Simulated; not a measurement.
HgS (P3₂21, No. 154), treated with revPBE (PAW).

Numerical settings: plane-wave cutoff 520 eV, 12×12×4 k mesh (along the axes of the cell as run), Fermi–Dirac smearing 0.01 eV, scalar-relativistic PAW data made under PBE.

Response to compression and expansion:

Shape and atoms are relaxed at each volume.

| V (Å³/atom) | P (GPa) | direct gap at Γ (eV) | c (Å) | a (Å) |
|---|---|---|---|---|
| 45.747 | 0.02 | 2.505 | 9.986 | 5.634 |
| 46.700 | 0.01 | 2.521 | 9.987 | 5.692 |
| 47.653 | 0.01 | 2.536 | 9.990 | 5.749 |
| 48.606 | 0.00 | 2.554 | 9.971 | 5.811 |
| 49.559 | -0.01 | 2.569 | 9.967 | 5.869 |

A straight line through the gaps at Γ against ln V gives a volume deformation potential dE_g(Γ)/d ln V of 0.8 eV: the gap at Γ narrows under compression.

Note: the relaxed cell has about twice the volume of the published cinnabar cell (47.7 against 23.5 Å³/atom). revPBE has no dispersion term, and the helical Hg–S chains drift apart until they hardly bind each other, which is why the pressures are nearly zero throughout. The gaps and the deformation potential are those of these widely spaced chains, not of real cinnabar.

Spin–orbit coupling is not included.
